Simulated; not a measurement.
Isomers

Structures of C₂H₃NS, closed shell, relaxed at PBE0-D4/def2-TZVP (vibrations not checked; lower isomers may exist, and structures with a doubtful reference or unclear bonds are left out). Basis: def2-TZVPP; cores frozen in the correlated methods. B3LYP uses VWN-RPA correlation.

Q: Rank them by CCSD(T) energy, lowest first, and give each one's height above the lowest. Links in brackets join atoms within 1.22 times the sum of their covalent radii (1.1 for two metals). (An estimate is asked for; the value comes from the calculation.)
A.
C₂H₃NS (N=C=CS)
```
7
angstrom
N -0.0973 1.0517 0.9695
C 0.0453 0.0283 0.3338
C 0.2725 -1.0119 -0.4309
S -0.8099 -1.3460 -1.7776
H 1.0689 -1.7012 -0.1790
H -0.7363 1.0277 1.7604
H -0.0464 -0.8484 -2.7695
```
B.
C₂H₃NS ([C][N][CH2][SH])
```
7
angstrom
C -1.0448 1.5062 0.0249
N -0.2809 0.6268 0.0802
C 0.6226 -0.4492 0.1601
S 0.0934 -1.9273 -0.7374
H -0.9312 -2.2264 0.0769
H 0.8024 -0.6881 1.2083
H 1.5724 -0.1572 -0.2915
```
C.
C₂H₃NS (CSC#N)
```
7
angstrom
C -0.8939 0.6524 -0.2690
N -1.2863 1.7291 -0.1195
C 1.2566 -0.8158 0.2920
S -0.3626 -0.9230 -0.5079
H 1.6938 -1.8093 0.1895
H 1.1450 -0.5708 1.3461
H 1.8837 -0.0849 -0.2142
```
D.
C₂H₃NS (C1=NCS1)
```
7
angstrom
C -1.0045 0.4069 -0.3786
N -0.0186 0.9687 0.2099
C 0.7839 -0.2372 0.3136
S -0.5086 -1.2656 -0.5239
H -1.9305 0.8709 -0.7075
H 0.9651 -0.5520 1.3416
H 1.7130 -0.1916 -0.2551
```

A: By the calculation: C (0.0 kJ/mol), D (77.1 kJ/mol), B (89.6 kJ/mol), A (98.6 kJ/mol). Heights count from the lowest.

Q: Do PBE-D4, r2SCAN-D4, PBE0-D4, B3LYP-D4, wB97M-V, HF, MP2 give the same order? (Judge from chemistry; the calculation decides.)

A: Computed: Lowest first: PBE-D4 C < D < A < B; r2SCAN-D4 C < D < A < B; PBE0-D4 C < D < A < B; B3LYP-D4 C < A < D < B; HF C < B < A < D. The others agree with CCSD(T).

No T1 diagnostic of these runs exceeds 0.015.

For scale, one of the runs: CCSD(T)/def2-TZVPP, 177 basis functions, launched by `dft run in.yaml --threads 2 --pin off --events-out ev --progress --plain --max-ram 4352MiB`. Time: 42 s of wall clock on 2 CPU threads of an Arm Neoverse V1; the host was shared. Peak host memory: 1.6 GiB.
